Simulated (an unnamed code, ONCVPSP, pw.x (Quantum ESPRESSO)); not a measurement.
From atom to crystal: ONCV potential for astatine

| Quantity | Value |
| --- | --- |
| Element | At (Z = 85) |
| Generator | ONCVPSP 4.0.1.1 (patched build) |
| Type | optimised norm-conserving Vanderbilt (ONCV) |
| Functional | PBE |
| Relativity | scalar-relativistic |
| Frozen core | [Kr] 4d10 4f14 |
| Valence charge | 25 |
| Reference configuration | 5s2 5p6 5d10 6s2 6p5 |
| Partial waves | 5s+6s: rc 1.35 bohr, ncon 5, nbas 8, qcut 10.6 1/bohr, 2 projectors; 5p+6p: rc 1.70 bohr, ncon 4, nbas 9, qcut 7.9 1/bohr, 2 projectors; 5d: rc 1.80 bohr, ncon 4, nbas 9, qcut 10.3 1/bohr, 1 projector |
| Local potential | polynomial inside 0.85 bohr (lpopt 5, dvloc0 3 Ha) |
| Core correction | Teter function, fcfact 4, rcfact 1.6 |

Atomic tests: cutoffs needed: 45 Ha and 51 Ha (the cutoffs (Ha) at which the residual kinetic energy of the hardest occupied pseudo-wave falls to 1 and 0.1 mHa per electron); ghost test: no bound ghost flagged; GHOST(+) flagged for s at 36.4 eV; largest excitation error: -32 meV (all-electron minus pseudo) for 5s2 5p6 5d10 6s2 6p2, out of 4 test configurations.

Crystal test: bcc At in pw.x 7.5, no spin, 11³ k-points, Fermi–Dirac smearing 0.01 Ry, cutoffs 120/480 Ry. The reference is all-electron LAPW (unnamed code) with the same functional, mesh and smearing; V0 and B0 come from Birch–Murnaghan fits to the pressures at five volumes. Errors are pseudo minus all-electron; Δ is the rms difference of the E(V) curves that follow from these fits, minima aligned, over ±6 % about the mean V0. Mesh and smearing are coarse, so the numbers serve the comparison and aren't converged zero-temperature values; the lattice is a test structure that the element need not adopt.

```csv
V (Å³/atom),P all-electron (GPa),P pseudo (GPa)
38.580,1.19,0.90
39.596,0.51,0.26
40.611,-0.07,-0.29
41.626,-0.56,-0.75
42.642,-0.97,-1.14
```

All-electron: a0 = 4.326 Å (V0 = 40.47 Å³/atom), B0 = 21.7 GPa.

Pseudopotential: mean pressure error (GPa): -0.22; a0 (Å): 4.311; a0 error (%): -0.34; B0 error (%): +0.1; Δ (meV/atom): 2.0. The generator flags a localised state at positive energy (s at 36 eV).

Question: At the middle volume, how do free energy and pressure move when the wave cutoff is lowered (ecutrho kept at four times it)?

Answer:

```csv
cutoff (Ry),shift of F (meV/atom),shift of P (GPa)
54,+5744.1,-86.71
72,+768.7,-17.49
96,+23.0,-1.07
```

Input at the middle volume:

```
&control
  calculation='scf', prefix='x', pseudo_dir='./', outdir='./tmp', tstress=.true., disk_io='low'
/
&system
  ibrav=0, nat=1, ntyp=1, ecutwfc=120, ecutrho=480, nbnd=21,
  occupations='smearing', smearing='fd', degauss=0.01
/
&electrons
  conv_thr=1e-09, mixing_beta=0.4, electron_maxstep=70
/
ATOMIC_SPECIES
At 1.0 At.UPF
CELL_PARAMETERS angstrom
  -2.16534897 2.16534897 2.16534897
  2.16534897 -2.16534897 2.16534897
  2.16534897 2.16534897 -2.16534897
ATOMIC_POSITIONS crystal
At 0.0000 0.0000 0.0000
K_POINTS automatic
11 11 11 0 0 0
```

```bash
pw.x < At.scf.in > At.scf.out
```

Lines of the output:

```
Message from routine setup:
     using ibrav=0 with symmetry is DISCOURAGED, use correct ibrav instead
     lattice parameter (alat)  =       7.0874  a.u.
     unit-cell volume          =     274.0566 (a.u.)^3
     number of electrons       =        25.00
     number of Kohn-Sham states=           21
     kinetic-energy cutoff     =     120.0000  Ry
     charge density cutoff     =     480.0000  Ry
     scf convergence threshold =      1.0E-09
     Exchange-correlation= PBE
     number of k points=    56  Fermi-Dirac smearing, width (Ry)=  0.0100
     iteration #  1     ecut=   120.00 Ry     beta= 0.40
     c_bands:  1 eigenvalues not converged
     c_bands:  2 eigenvalues not converged
     c_bands:  1 eigenvalues not converged
     c_bands:  2 eigenvalues not converged
     c_bands:  1 eigenvalues not converged
     c_bands:  1 eigenvalues not converged
     c_bands:  2 eigenvalues not converged
     c_bands:  1 eigenvalues not converged
     [... 16 repeated lines left out ...]
     total energy              =    -566.02007351 Ry
     estimated scf accuracy    <       0.00088308 Ry
     iteration #  2     ecut=   120.00 Ry     beta= 0.40
     [... 1 repeated lines left out ...]
     total energy              =    -566.02014795 Ry
     estimated scf accuracy    <       0.00021506 Ry
     iteration #  3     ecut=   120.00 Ry     beta= 0.40
     total energy              =    -566.02017103 Ry
     estimated scf accuracy    <       0.00001406 Ry
     iteration #  4     ecut=   120.00 Ry     beta= 0.40
     total energy              =    -566.02017307 Ry
     estimated scf accuracy    <       0.00000038 Ry
     iteration #  5     ecut=   120.00 Ry     beta= 0.40
     total energy              =    -566.02017315 Ry
     estimated scf accuracy    <       0.00000022 Ry
     iteration #  6     ecut=   120.00 Ry     beta= 0.40
     total energy              =    -566.02017321 Ry
     estimated scf accuracy    <          1.6E-09 Ry
     iteration #  7     ecut=   120.00 Ry     beta= 0.40
     the Fermi energy is     9.2119 ev
!    total energy              =    -566.02017321 Ry
     estimated scf accuracy    <          3.1E-10 Ry
     smearing contrib. (-TS)   =      -0.00762268 Ry
     The total energy is F=E-TS. E is the sum of the following terms:
     one-electron contribution =    -379.17736161 Ry
     hartree contribution      =     175.04746114 Ry
     xc contribution           =     -83.95409309 Ry
     ewald contribution        =    -277.92855697 Ry
     convergence has been achieved in   7 iterations
          total   stress  (Ry/bohr**3)                   (kbar)     P=       -2.89
```

The run at the middle volume (56 k-points, 7 iterations) took about 1.8 min on one core of a shared host (Neoverse-V2, 96 threads, 742 GiB, load 87).
